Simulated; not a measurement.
A first try at a relaxed scan of one distance of CH4B, SMILES [BH]C, using the DFT code, driven from Python.

The script, `run_relaxed_scan.py`:
```python
"""Relaxed scan of one distance in CH4B."""

import warnings

import dft as az
import numpy as np


def main() -> None:
    warnings.simplefilter("ignore", az.DeckWarning)

    geometry_ang = [
        ("B", (0.2844, -1.1647, 0.1979)),
        ("C", (-0.2809, 0.3258, -0.2032)),
        ("H", (1.1543, -1.2447, 0.8612)),
        ("H", (-1.0999, 0.2522, -0.853)),
        ("H", (0.5238, 0.8632, -0.7669)),
        ("H", (-0.5396, 0.9041, 0.7178)),
    ]
    ch4b = az.Crystal.molecule()
    for symbol, xyz in geometry_ang:
        ch4b = ch4b.atom(symbol, xyz)

    base = ch4b.calculation().basis("def2-SVP").functional("PBE0").spin("collinear", total=1)
    symbols = [site.symbol for site in ch4b.cartesian_sites]
    pairs = [(0, 1), (0, 2), (1, 3), (1, 4), (1, 5)]
    print("held (A)   E (eV)        ", "  ".join(f"{symbols[i]}{i}-{symbols[j]}{j}" for i, j in pairs))
    for length in [1.03, 1.12, 1.21, 1.34, 1.51]:
        summary = base.relax(constraints=[az.DistanceConstraint((1, 5), at=length)], force_tolerance=0.02, max_steps=60).run(threads=1, backend="cpu").report
        xyz = np.array(summary["positions_ang"])
        print(f"{length:6.2f} {summary['free_energy_ev']:14.5f}  ", "  ".join(f"{np.linalg.norm(xyz[i] - xyz[j]):.3f}" for i, j in pairs))


if __name__ == "__main__":
    main()
```

Output of `python run_relaxed_scan.py`:
```text
Traceback (most recent call last):
  File "run_relaxed_scan.py", line 35, in <module>
    main()
    ~~~~^^
  File "run_relaxed_scan.py", line 24, in main
    base = ch4b.calculation().basis("def2-SVP").functional("PBE0").spin("collinear", total=1)
           ~~~~~~~~~~~~~~~~~~~~~~~~^^^^^^^^^^^^
  ...
dft.errors.InputError: .basis: cutoff (an energy: a number in eV, or e.g. 30 * az.Ry) is a number, got 'def2-SVP'
```
(Library frames cut from the traceback.)

Why does it end like this?

The fault: the basis name must go under gaussian=. Mended:

```diff
--- before
+++ after
@@ -23,3 +23,3 @@
 
-    base = ch4b.calculation().basis("def2-SVP").functional("PBE0").spin("collinear", total=1)
+    base = ch4b.calculation().basis(gaussian="def2-SVP").functional("PBE0").spin("collinear", total=1)
     symbols = [site.symbol for site in ch4b.cartesian_sites]
```

With that change:

```console
$ python run_relaxed_scan.py
held (A)   E (eV)         B0-C1  B0-H2  C1-H3  C1-H4  C1-H5
  1.03    -1772.10822   1.542  1.210  1.100  1.112  1.030
  1.12    -1772.20802   1.542  1.210  1.100  1.111  1.120
  1.21    -1772.08862   1.535  1.210  1.099  1.103  1.210
  1.34    -1771.70287   1.520  1.209  1.098  1.101  1.340
  1.51    -1771.24749   1.471  1.203  1.097  1.104  1.510
```

Notes:
- Total energies depend on the basis set; only differences at equal settings carry meaning.
- The energies are electronic: no zero-point or thermal terms, and the basis set is short of its limit.
- The run takes the species as open-shell (spin multiplicity 2), which needn't be its ground state.
- The script silences the warnings on its input, which a real study should read.
- Finished in 69 s on 1 thread of Arm Neoverse V1 (shared host), peak memory 0.19 GiB.
